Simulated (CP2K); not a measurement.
# NOF (SMILES O=NF): PBE/TZV2P-MOLOPT-PBE-GTH (core potential)

Aim: the energy change on altering one bond length of NOF at PBE/TZV2P-MOLOPT-PBE-GTH (core potential), from 2 runs. 

The results are computed with CP2K 2026.2.

1 further run of the same task is left out (set aside as unsound or not needed).

### Step 1. The structure to begin with

NOF has 3 atoms, charge 0, and is taken as a singlet. As SMILES, `O=NF`. Geometry: relaxed at PBE0-D4/def2-TZVP.

Bond lengths: O1–N2 1.127 Å, N2–F3 1.483 Å. Angles: O1–N2–F3 110.4°.

### Step 2. A single-point energy at PBE/TZV2P-MOLOPT-PBE-GTH (core potential)

job.inp

```
&global
   project_name job
   run_type ENERGY
   print_level MEDIUM
&end

&force_eval
   method QUICKSTEP
   &dft
      basis_set_file_name BASIS_MOLOPT_UZH
      potential_file_name POTENTIAL_UZH
      &qs
         method GPW
         eps_default 1.0E-10
      &end
      &mgrid
         cutoff 400
         rel_cutoff 50
         ngrids 4
      &end
      &poisson
         periodic NONE
         poisson_solver MULTIPOLE
      &end
      &scf
         scf_guess ATOMIC
         eps_scf 1.0E-06
         max_scf 30
         &ot
            minimizer DIIS
            preconditioner FULL_ALL
         &end
         &outer_scf
            eps_scf 1.0E-06
            max_scf 10
         &end
      &end
      &xc
         &xc_functional PBE
         &end
      &end
      &print
         &moments
            periodic F
            reference COM
            max_moment 1
         &end
         &mo_cubes
            nlumo 1
            nhomo -1
            write_cube F
         &end
         &hirshfeld OFF
         &end
      &end
   &end
   &subsys
      &cell
         abc 8.9 7.7 8
         periodic NONE
      &end
      &coord
         SCALED T
         O    0.60593483   0.54711104   0.56496188
         N    0.52510112   0.45288896   0.50560812
         F    0.39406517   0.54667078   0.43503812
      &end
      &kind O
         basis_set TZV2P-MOLOPT-PBE-GTH-q6
         potential GTH-PBE-q6
      &end
      &kind N
         basis_set TZV2P-MOLOPT-PBE-GTH-q5
         potential GTH-PBE-q5
      &end
      &kind F
         basis_set TZV2P-MOLOPT-PBE-GTH-q7
         potential GTH-PBE-q7
      &end
   &end
&end
```

The run is started by

```sh
$ OMP_NUM_THREADS=1 cp2k.psmp job.inp > job.out
```

Log:

```text
CP2K| version string:                                       CP2K version 2026.2
[...]
 GLOBAL| Method name                                                        CP2K
[...]
 GLOBAL| Run type                                                         ENERGY
[...]
 DFT| Spin restricted Kohn-Sham (RKS) calculation                            RKS
 DFT| Multiplicity                                                             1
[...]
 DFT| Charge                                                                   0
[...]
 FUNCTIONAL| PBE:
 QS| Method:                                                                 GPW
[...]
 QS| Density cutoff [a.u.]:                                                200.0
[...]
 QS| Relative density cutoff [a.u.]:                                        25.0
[...]
                             - Atoms:                                          3
[...]
                             - Spherical basis functions:                     87
[...]
 Number of electrons:                                                         18
[...]
     1 OT DIIS     0.15E+00    0.6     0.17650432       -48.3099545030 -4.83E+01
[...]
     2 OT DIIS     0.15E+00    0.6     0.00000071       -50.1194473365 -7.19E-11
  *** SCF run converged in     2 steps ***
[...]
  Overlap energy of the core charge distribution:               0.00000018563050
  Self energy of the core charge distribution:               -130.74245817187713
  Core Hamiltonian energy:                                     36.89630579239984
  Hartree energy:                                              54.24921930230029
  Exchange-correlation energy:                                -10.52251444494939
  Total energy:                                               -50.11944733649588
[...]
                     Mulliken Population Analysis
 #  Atom  Element  Kind  Atomic population                           Net charge
       1     O        1          6.145772                             -0.145772
       2     N        2          4.604556                              0.395444
       3     F        3          7.249672                             -0.249672
 # Total charge                             18.000000                 -0.000000
[...]
  Dipole moment [Debye]
    X=  0.1104853E+01 Y= -0.2939579E+00 Z=  0.5799898E+00  Total=      1.2819907
[...]
 WARNING : did not converge in ot_eigensolver
 number of iterations          299  exceeded maximum
 current gradient / target gradient   1.7632503639237093E-004  /    1.0000000000000001E-005
[...]
 HOMO - LUMO gap [eV] :    3.657487
 ENERGY| Total FORCE_EVAL ( QS ) energy [hartree]            -50.119447336495881
[...]
```

Run time: 23 s. Hardware: 1 thread of Arm Neoverse V1, shared host; peak memory 0.49 GiB.

### Step 3. The distorted shape at the same level

qs.inp

```
&GLOBAL
  PROJECT qs
  RUN_TYPE ENERGY
  PRINT_LEVEL MEDIUM
&END GLOBAL
&FORCE_EVAL
  METHOD QUICKSTEP
  &DFT
    BASIS_SET_FILE_NAME BASIS_MOLOPT_UZH
    POTENTIAL_FILE_NAME POTENTIAL_UZH
    &QS
      METHOD GPW
      EPS_DEFAULT 1.0E-10
    &END QS
    &MGRID
      CUTOFF 400
      REL_CUTOFF 50
      NGRIDS 4
    &END MGRID
    &POISSON
      PERIODIC NONE
      POISSON_SOLVER MULTIPOLE
    &END POISSON
    &SCF
      SCF_GUESS ATOMIC
      EPS_SCF 1.0E-06
      MAX_SCF 80
      ADDED_MOS 10
      &DIAGONALIZATION
        ALGORITHM STANDARD
      &END DIAGONALIZATION
      &MIXING
        METHOD BROYDEN_MIXING
        ALPHA 0.3
        NBUFFER 4
      &END MIXING
    &END SCF
    &XC
      &XC_FUNCTIONAL PBE
      &END XC_FUNCTIONAL
    &END XC
    &PRINT
      &MOMENTS
        PERIODIC F
        REFERENCE COM
        MAX_MOMENT 1
      &END MOMENTS
      &MO ON
        ENERGIES T
        OCCUPATION_NUMBERS T
        NDIGITS 6
        &EACH
          QS_SCF 0
        &END EACH
        ADD_LAST NUMERIC
      &END MO
      &HIRSHFELD OFF
      &END HIRSHFELD
    &END PRINT
  &END DFT
  &SUBSYS
    &CELL
      ABC 9.8 8.3 8.5
      PERIODIC NONE
    &END CELL
    &COORD
      UNIT bohr
      O      3.4040336    -0.6325537     1.8073208
      N      2.0445268    -2.0035689     0.9100222
      F     -1.9223995     0.4527406    -1.0103421
    &END COORD
    &TOPOLOGY
      &CENTER_COORDINATES
      &END CENTER_COORDINATES
    &END TOPOLOGY
    &KIND O
      BASIS_SET TZV2P-MOLOPT-PBE-GTH-q6
      POTENTIAL GTH-PBE-q6
    &END KIND
    &KIND N
      BASIS_SET TZV2P-MOLOPT-PBE-GTH-q5
      POTENTIAL GTH-PBE-q5
    &END KIND
    &KIND F
      BASIS_SET TZV2P-MOLOPT-PBE-GTH-q7
      POTENTIAL GTH-PBE-q7
    &END KIND
  &END SUBSYS
&END FORCE_EVAL
```

The run is started by

```sh
$ OMP_NUM_THREADS=1 cp2k.psmp -i qs.inp -o qs.out
```

Log:

```text
CP2K| version string:                                       CP2K version 2026.2
[...]
 GLOBAL| Method name                                                        CP2K
[...]
 GLOBAL| Run type                                                         ENERGY
[...]
 DFT| Spin restricted Kohn-Sham (RKS) calculation                            RKS
 DFT| Multiplicity                                                             1
[...]
 DFT| Charge                                                                   0
[...]
 FUNCTIONAL| PBE:
 QS| Method:                                                                 GPW
[...]
 QS| Density cutoff [a.u.]:                                                200.0
[...]
 QS| Relative density cutoff [a.u.]:                                        25.0
[...]
                             - Atoms:                                          3
[...]
                             - Spherical basis functions:                     87
[...]
 Number of electrons:                                                         18
[...]
     1 NoMix/Diag. 0.30E+00    0.7     0.58376541       -49.9341499316 -4.99E+01
[...]
    36 Broy./Diag. 0.30E+00    0.9     0.00000099       -50.0473216030 -1.25E-06
  *** SCF run converged in    36 steps ***
[...]
  Overlap energy of the core charge distribution:               0.00000018563081
  Self energy of the core charge distribution:               -130.74245817187713
  Core Hamiltonian energy:                                     36.45779393305636
  Hartree energy:                                              54.60022072847594
  Exchange-correlation energy:                                -10.36287827831272
  Total energy:                                               -50.04732160302673
[...]
                     Mulliken Population Analysis
 #  Atom  Element  Kind  Atomic population                           Net charge
       1     O        1          5.938854                              0.061146
       2     N        2          4.641112                              0.358888
       3     F        3          7.420034                             -0.420034
 # Total charge                             18.000000                  0.000000
[...]
  Dipole moment [Debye]
    X=  0.4872972E+01 Y= -0.1845651E+01 Z=  0.2495543E+01  Total=      5.7775443
 ENERGY| Total FORCE_EVAL ( QS ) energy [hartree]            -50.047321603026731
[...]
```

Wall time 30 s (1 thread of Arm Neoverse V1, shared host); peak memory 0.83 GiB.

### Step 4. Results

At PBE/TZV2P-MOLOPT-PBE-GTH (core potential):

```
                                                         quantity         value
                                        first shape: total energy  -50.11945 Eh
                                       first shape: dipole moment        1.28 D
                                         first shape: HOMO energy      -8.15 eV
                                         first shape: LUMO energy      -4.49 eV
                                       first shape: HOMO–LUMO gap       3.66 eV
                                    distorted shape: total energy  -50.04732 Eh
                                   distorted shape: dipole moment        5.78 D
                                     distorted shape: HOMO energy      -6.66 eV
                                     distorted shape: LUMO energy      -6.48 eV
                                   distorted shape: HOMO–LUMO gap       0.18 eV
energy change with the N2–F3 bond stretched from 1.483 to 2.670 Å      1.963 eV
```

One bond (distorted shape) is far stretched, which a spin-restricted single reference describes badly; a broken-symmetry solution may lie lower. With the N2–F3 bond stretched from 1.483 to 2.670 Å the energy rises by 1.96 eV (45 kcal/mol). The first shape isn't relaxed at this level, so the change isn't measured from a minimum. A restricted reference can't describe the breaking bond well at this length.
